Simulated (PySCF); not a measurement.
fumaronitrile: removing and adding an electron

Molecule: fumaronitrile, `N#C/C=C/C#N` (C4H2N2). Optimised structure (Å), atoms numbered from 1:
```
N    -2.9811    0.3132    0.0021
C    -1.8684   -0.0116   -0.0197
C    -0.5087   -0.4337   -0.0488
C     0.5138    0.4386    0.0373
C     1.8732    0.0157    0.0079
N     2.9854   -0.3112   -0.0145
H    -0.3278   -1.5086   -0.1456
H     0.3332    1.5135    0.1341
```

Computed at ωB97X-D3(BJ)/ma-def2-TZVP // PBE0-D3(BJ)/ma-def2-SVP with PySCF (density fitting, grid level 2). ωB97X-D3(BJ) is ωB97X-V with D3(BJ) in place of VV10. Thermal corrections: PBE0-D3(BJ)/ma-def2-SVP frequencies, unscaled, ideal gas at 298.15 K and 1 bar, quasi-RRHO entropy.

Frontier levels of the parent: HOMO -11.17 eV, LUMO -1.18 eV.

Oxidation to the radical cation:
- Vertical ionisation energy (electronic): 11.14 eV
- Adiabatic ionisation energy (with zero-point energy): 11.00 eV
- Adiabatic, electronic part: 11.04 eV
- Vertical gap at the product's structure: 10.81 eV
- Inner reorganisation energy (four-point): 332 meV
- Relaxation of product / of parent: 100 / 232 meV
- ⟨S²⟩ of the product: 0.812
- Largest spin populations: N1 0.37, N6 0.37, C3 0.25, C4 0.25
- Largest changes of atomic charge: N1 0.24, N6 0.24, C4 0.15, C3 0.15
- Distances that move most (Å): C3–C4 1.347 → 1.402; C4–C5 1.424 → 1.391; C2–C3 1.424 → 1.391; C5–N6 1.159 → 1.174
- Potential in acetonitrile: 8.39 V absolute, 3.85 V against Fc+/Fc computed at 4.54 V (solvation -39 → -288 kJ/mol)

Reduction to the radical anion:
- Vertical electron affinity (electronic): 1.29 eV
- Adiabatic electron affinity (with zero-point energy): 1.50 eV
- Adiabatic, electronic part: 1.42 eV
- Vertical gap at the product's structure: 1.76 eV
- Inner reorganisation energy (four-point): 465 meV
- Relaxation of product / of parent: 134 / 330 meV
- ⟨S²⟩ of the product: 0.766
- Largest spin populations: C3 0.33, C4 0.33, N1 0.23, N6 0.23
- Largest changes of atomic charge: N1 -0.23, N6 -0.23, C4 -0.20, C3 -0.20
- Distances that move most (Å): C3–C4 1.347 → 1.420; C4–C5 1.424 → 1.393; C2–C3 1.424 → 1.393; C5–N6 1.159 → 1.179
- Potential in acetonitrile: 3.35 V absolute, -1.19 V against Fc+/Fc computed at 4.54 V (solvation -39 → -216 kJ/mol)

Solvents are IEF-PCM continua (electrostatics only, gas-phase structures); absolute potentials refer to an electron at rest in vacuum. Fc+/Fc in acetonitrile, 4.54 V, is ωB97X-D3(BJ)/ma-def2-TZVP on PBE0-D3(BJ)/def2-SVP structures with GFN2-xTB thermal terms. Benchmark calculations put it near 5.0 V in acetonitrile and DMSO, so it is about 0.5 V low, and the value against it can read up to that much too high.

Measured values (NIST Chemistry WebBook, evaluated or the median of agreeing entries): vertical ionisation energy 11.30 eV (computed 11.14, difference -0.16); adiabatic ionisation energy 11.16 eV (computed 11.00, difference -0.16); adiabatic electron affinity 1.25 eV (computed 1.50, difference 0.25).

Timing: the PySCF run behind this (8 atoms in its input) took 24 min of wall time on one thread of Arm Neoverse N1, with a peak memory of 0.79 GiB. The host was shared, so the time is rough.
